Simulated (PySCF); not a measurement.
# Electron attachment to n-propoxy radical

System: n-propoxy radical, `CCC[O]` (C3H7O•, doublet). Atom numbers as in the mapped SMILES `[CH3:1][CH2:2][CH2:3][O:4]`.

Computed at ωB97X-D3(BJ)/ma-def2-TZVP // PBE0-D3(BJ)/ma-def2-SVP with PySCF (density fitting, grid level 2). Thermal corrections: PBE0-D3(BJ)/ma-def2-SVP frequencies, unscaled, ideal gas at 298.15 K and 1 bar, quasi-RRHO entropy.

Frontier levels of the parent: HOMO -10.17 eV, LUMO -1.30 eV.

Reduction to the singlet anion:
- Vertical electron affinity (electronic): 1.43 eV
- Adiabatic electron affinity (with zero-point energy): 1.58 eV
- Adiabatic, electronic part: 1.57 eV
- Vertical gap at the product's structure: 1.80 eV
- Inner reorganisation energy (four-point): 368 meV
- Relaxation of product / of parent: 140 / 228 meV
- Largest changes of atomic charge: O4 -0.62, H (on C3) -0.17, H (on C3) -0.17, C3 0.10
- Distances that move most (Å): C2–C3 1.522 → 1.556; C3–H 1.118 → 1.151; C3–H 1.119 → 1.150; C3–O4 1.350 → 1.319
- Potential in acetonitrile: 4.36 V absolute, -0.18 V against Fc+/Fc computed at 4.54 V (solvation -15 → -286 kJ/mol)

Vertical electron affinity to the triplet anion: -1.11 eV. The extra electron is not bound at this structure, the number hangs on the basis, and the ion was not relaxed.

Solvents are IEF-PCM continua (electrostatics only, gas-phase structures); absolute potentials refer to an electron at rest in vacuum. Fc+/Fc in acetonitrile, 4.54 V, is ωB97X-D3(BJ)/ma-def2-TZVP on PBE0-D3(BJ)/def2-SVP structures with GFN2-xTB thermal terms. Benchmark calculations put it near 5.0 V in acetonitrile and DMSO, so it is about 0.5 V low, and the value against it can read up to that much too high.

Measured values (NIST Chemistry WebBook, evaluated or the median of agreeing entries): adiabatic electron affinity 1.79 eV (computed 1.58, difference -0.21).

Structures, frequencies and single points took 10 min of wall time on 1 thread of Arm Neoverse V1 (shared host), launched as `OMP_NUM_THREADS=1 python redox_run.py task.json out`.
